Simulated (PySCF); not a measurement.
Lewis adducts of Al(CH3)3. All species are isolated molecules in the gas phase. One relaxed conformer stands for each flexible species; it need not be the lowest. Strings in code marks are SMILES.

Method: B3LYP-D3(BJ)/def2-TZVP // PBE0-D3(BJ)/def2-SVP run with PySCF 2.14.0. B3LYP has the VWN-RPA correlation part, as in Gaussian. Delta-SCF ions had no search for a lower state. Excitations are Tamm–Dancoff values on a coarser integration grid. The basis has no diffuse functions, so Rydberg states are missing or too high.

```tsv
species	HOMO–LUMO gap (eV)	vertical ionisation energy (Delta-SCF) (eV)	T1 excitation (TDA) (eV)
adduct with H2O	[?]	[?]	[?]
adduct with O(CH3)2 ([Al(CH3)3(O(CH3)2)])	6.83	8.62	5.91
adduct with CO	4.89	9.23	–
adduct with NCH ([Al(CH3)3(NCH)])	4.94	8.65	–
adduct with CH3CN ([Al(CH3)3(CH3CN)])	5.35	[?]	–
free base H2S (`S`)	7.47	10.40	–
adduct with S(CH3)2 ([Al(CH3)3(S(CH3)2)])	6.59	8.69	5.54
free base S(CH3)2 (`CSC`)	[?]	8.62	4.88
```

**Question.** Fill in the missing entries.

**Answer.** 
- adduct with H2O, HOMO–LUMO gap (eV): 5.93
- adduct with H2O, vertical ionisation energy (Delta-SCF) (eV): 8.83
- adduct with H2O, T1 excitation (TDA) (eV): 5.04
- adduct with CH3CN ([Al(CH3)3(CH3CN)]), vertical ionisation energy (Delta-SCF) (eV): 8.38
- free base S(CH3)2 (`CSC`), HOMO–LUMO gap (eV): 6.72
